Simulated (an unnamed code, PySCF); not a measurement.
System: prop-2-enylboronic acid, C3H7BO2 (charge 0, singlet). 
Geometry from a B3LYP-D3(BJ)/def2-TZVP (unnamed code) optimisation:
```xyz
13

C      2.5207    -0.6129    -0.3065
C      1.2751    -0.9286     0.0272
C      0.3578    -0.0732     0.8494
B     -0.9376     0.3733     0.0648
O     -1.6440    -0.5874    -0.6126
O     -1.3018     1.6934     0.1102
H      3.1258    -1.2686    -0.9195
H      2.9797     0.3128     0.0229
H      0.8545    -1.8639    -0.3305
H      0.8859     0.8020     1.2315
H      0.0180    -0.6485     1.7217
H     -2.4265    -0.2892    -1.0861
H     -2.1052     1.9291    -0.3649
```
Charge 0, spin multiplicity 1.


Wanted: enthalpy of formation at 298 K (from the atomisation energy, B3LYP-D3(BJ)/def2-TZVP harmonic zero-point and thermal terms from PySCF, and the atoms' enthalpies of formation in the G2/97 table, which holds older values for B and Si; no spin-orbit terms, and no core term in the frozen-core levels), in kcal/mol. Valence correlation only, unless marked. Open shells are spin-unrestricted. No spin-orbit coupling. No relativistic terms. The coupled-cluster limit lacks core correlation, which all-electron functionals hold. CBS marks a two-point X^-3 extrapolation of the correlation energy; Hartree-Fock from the larger set. The bracket is a focal-point correction in the basis named.

| level | program | enthalpy of formation at 298 K (kcal/mol) |
|---|---|---|
| HF/aug-cc-pVQZ | unnamed code | 198.3 |
| SVWN5/def2-TZVPD | unnamed code | -338.8 |
| revPBE-D3(BJ)/def2-TZVPD | unnamed code + dftd3 | -134.9 |
| revPBE/def2-TZVPD | unnamed code | -120.4 |
| B3LYP-D3(BJ)/def2-TZVPD | unnamed code + dftd3 | -142.9 |
| B3LYP/def2-TZVPD | unnamed code | -133.4 |
| PBE0-D3(BJ)/def2-TZVP | unnamed code + dftd3 | -147.8 |
| BHLYP-D3(BJ)/def2-TZVPD | unnamed code + dftd3 | -102.1 |
| r2SCANh-D4/def2-TZVPD | unnamed code + dftd4 | -138.6 |
| r2SCAN0-D4/def2-TZVPD | unnamed code + dftd4 | -126.0 |
| CAM-B3LYP-D4/def2-TZVPD | unnamed code + dftd4 | -149.1 |
| wB97M-V/def2-TZVPD | unnamed code | -145.9 |
| B2GP-PLYP/def2-TZVPD | unnamed code | -126.1 |
| B2PLYP-D4/def2-TZVPD | unnamed code + dftd4 | -132.4 |
| MP2/cc-pVTZ | unnamed code | -140.4 |
| MP2/cc-pVQZ | unnamed code | -160.1 |
| RI-MP2/aug-cc-pVQZ | unnamed code | -162.6 |
| SCS-MP2/cc-pVQZ | unnamed code | -149.6 |
| CCSD/STO-3G | unnamed code | -99.2 |
| RI-MP2/CBS(cc-pVTZ,cc-pVQZ)+[CCSD(T)-MP2]/cc-pVQZ | unnamed code | -142.8 |
| CCSD(T)/CBS(cc-pVTZ,cc-pVQZ) | unnamed code | -142.2 |
